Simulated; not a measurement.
# AlB+ (doublet): trial inputs and their diagnosis

3 inputs are run for AlB+ (doublet) as typed; the log has to tell whether the result can be used and what must change.

The runs use an electronic-structure code, Gaussian basis; the settings change from run to run.

10 further runs of the same task are left out: 4 that didn't finish, 6 set aside as unsound or not needed. Runs told in other sessions of the task aren't counted.

## Step 1: What is computed

The geometry is a PBE0/def2-TZVP stationary point (not a proven minimum) of the parent state, kept for this charge and spin.

2 atoms, charge 1, spin multiplicity 2.

Atoms are counted from 1 here; the program's logs count them from 0.

Bond lengths: B1–Al2 2.081 Å.

Coordinates:

```
atom   x (Å)   y (Å)   z (Å)
  B1  0.0000  0.0000  0.0000
 Al2  0.0000  0.0000  2.0805
```

## Step 2: Try 1

Contents of in.yaml:

```yaml
crystal:
  periodic: [false, false, false]
  atoms:
    - {symbol: B, position_ang: [0.000000, 0.000000, 0.000000]}
    - {symbol: Al, position_ang: [0.000000, 0.000000, 2.080524]}
basis:
  gaussian: {orbitals: def2-SVPD}
total_charge: 1
magnetization: {spin_polarized: false, initial_magnetization: 1}
correlation: {method: dmrg, electrons: all}
accuracy: high
```

The run is started by

```console
$ dft run in.yaml --threads 1 --pin off --events-out ev --progress --plain --max-ram 2393MiB
```

The log of the run:

```text
Error: YAML parse error: error: line 10 column 23: unknown variant `dmrg`, expected one of mp2, rpa, ccsd, ccsd_t, bccd, bccd_t, ccsdt, ccsdt_q, ccsdt_q_b, ccsdtq, fci, sc_nevpt2, fic_nevpt4_sd, fic_mrcisd_q, fic_mrcisd_q_relaxed
  --> <input>:10:23
   |
 8 | total_charge: 1
 9 | magnetization: {spin_polarized: false, initial_magnetization: 1}
10 | correlation: {method: dmrg, electrons: all}
   |                       ^ unknown variant `dmrg`, expected one of mp2, rpa, ccsd, ccsd_t, bccd, bccd_t, ccsdt, ccsdt_q, ccsdt_q_b, ccsdtq, fci, sc_nevpt2, fic_nevpt4_sd, fic_mrcisd_q, fic_mrcisd_q_relaxed
11 | accuracy: high
   |
```

Wall time 0.03 s (1 thread of Arm Neoverse N1, shared host).

**Diagnosis.** The run was refused. The method's name isn't one that the program knows. Fix: name one from the list in the message.

## Step 3: Try 2

Contents of in.yaml:

```yaml
crystal:
  periodic: [false, false, false]
  atoms:
    - {symbol: B, position_ang: [0.000000, 0.000000, 0.000000]}
    - {symbol: Al, position_ang: [0.000000, 0.000000, 2.080524]}
basis:
  gaussian: {orbitals: "6-31++G**"}
total_charge: 1
magnetization: {spin_polarized: false, initial_magnetization: 1}
correlation: {method: qcisd_t, electrons: all}
output: {forces: true}
```

Same command.

The log of the run:

```text
Error: YAML parse error: error: line 10 column 23: unknown variant `qcisd_t`, expected one of mp2, rpa, ccsd, ccsd_t, bccd, bccd_t, ccsdt, ccsdt_q, ccsdt_q_b, ccsdtq, fci, sc_nevpt2, fic_nevpt4_sd, fic_mrcisd_q, fic_mrcisd_q_relaxed
  --> <input>:10:23
   |
 8 | total_charge: 1
 9 | magnetization: {spin_polarized: false, initial_magnetization: 1}
10 | correlation: {method: qcisd_t, electrons: all}
   |                       ^ unknown variant `qcisd_t`, expected one of mp2, rpa, ccsd, ccsd_t, bccd, bccd_t, ccsdt, ccsdt_q, ccsdt_q_b, ccsdtq, fci, sc_nevpt2, fic_nevpt4_sd, fic_mrcisd_q, fic_mrcisd_q_relaxed
11 | output: {forces: true}
   |
```

It took 0.03 s on 1 thread of Arm Neoverse N1, shared host.

**Diagnosis.** The run was refused. The method's name isn't one that the program knows. Cure: name one from the list in the message.

## Step 4: Try 3

Contents of in.yaml:

```yaml
crystal:
  periodic: [false, false, false]
  atoms:
    - {symbol: B, position_ang: [0.000000, 0.000000, 0.000000]}
    - {symbol: Al, position_ang: [0.000000, 0.000000, 2.080524]}
basis:
  gaussian: {orbitals: cc-pVDZ, fitting: {mean_field: def2-universal-jkfit}}
total_charge: 1
magnetization: {spin_polarized: false, initial_magnetization: 1}
correlation: {method: fic_mrcisd_q, electrons: valence, active_space: {window: {electrons: 3, orbitals: 3}, states: [{multiplicity: 2, weights: [1, 1]}], root: 2}}
scf: {lower_state_search: full}
```

Same command.

The log of the run:

```text
Error: the active space averages no state 2, counted from zero
```

Run time: 0.03 s. Hardware: 1 thread of Arm Neoverse N1, shared host.

Diagnosis: The run was refused. The root asked for lies beyond the states averaged. To mend it, average more states or name a lower root.

## Step 5: How the runs ended

| try | level | ended | cause | time |
| --- | --- | --- | --- | --- |
| 1 | 'dmrg'/def2-SVPD | refused | the method's name isn't one that the program knows | 0.03 s |
| 2 | 'qcisd_t'/6-31++G** | refused | the method's name isn't one that the program knows | 0.03 s |
| 3 | MRCISD+Q(3,3)/cc-pVDZ | refused | the root asked for lies beyond the states averaged | 0.03 s |

3 refused.
